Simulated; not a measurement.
## Reading a saddle point

A first-order saddle point of BH3O, singlet, PBE0-D4/def2-TZVP, with one imaginary mode of 1722i cm⁻¹:

```xyz
5
angstrom
B 0.0379 0.2075 -0.3201
H 0.1985 0.1173 1.0948
O -0.4588 -0.9175 -0.6834
H -0.1820 -0.6786 0.6286
H 0.4044 1.2714 -0.7198
```

Program: an electronic-structure code. Basis: def2-TZVPP and def2-QZVPP. Cores are frozen in the correlated methods. Extrapolation: Hartree–Fock as exp(−7.88 √X), correlation as X^−2.97.

Problem. Which contacts change along the imaginary mode, and what lies on either side? (Judge from chemistry; the calculation decides.)

Solution. By the calculation: The step is BH₃O ([BH2][OH]) → BHO ([BH][O]) + H₂, with the molecules in contact on both sides. Shortening one way: H2–H4; lengthening the same way: B1–H2, O3–H4.
```csv
pair,one side (Å),saddle (Å),other side (Å)
H2–H4,2.35,1.00,0.75
B1–H2,1.20,1.43,4.55
O3–H4,0.96,1.36,2.65
```

Problem. Which side is lower, and how far does the saddle lie above each? (To be estimated.)

Solution. Computed: The side with B1–H2, O3–H4 short is lower by 14.55 kcal/mol; the saddle lies 60.95 kcal/mol above it and 46.40 kcal/mol above the other (CCSD(T) at an estimated basis limit (MP2 extrapolated from triple and quadruple zeta, plus CCSD(T) − MP2 in triple zeta); electronic energies).

The T1 diagnostic stays at or below 0.021.

Labels in which every atom is bracketed show which atoms are joined, not bond orders.

For scale, one of the runs: CCSD(T)/def2-TZVPP, 104 basis functions, launched by `dft run in.yaml --threads 2 --pin off --events-out ev --progress --plain --max-ram 4352MiB`. Hardware: 2 CPU threads of an Arm Neoverse V2, shared host. Wall time about 2.1 s.
